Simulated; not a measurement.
**Wurtzite CdSe: cohesive energy by level of theory**

No measured value is used here.

```
level (code)     value (eV/atom)  cell (Å³/atom)
---------------  ---------------  --------------
LDA                3.07           27.11
PBE                2.31           29.75
PBEsol             2.67           28.13
r²SCAN             2.56           28.86
HSE06              2.39           29.02
PBE0               2.39           28.95
```

Each level is taken at its own relaxed cell. Cutoffs and k meshes differ between the levels. The program's density-functional and Hartree–Fock values are scalar-relativistic unless marked +SOC, with PAW data made under PBE.

The program is a quantum-chemistry and plane-wave code.
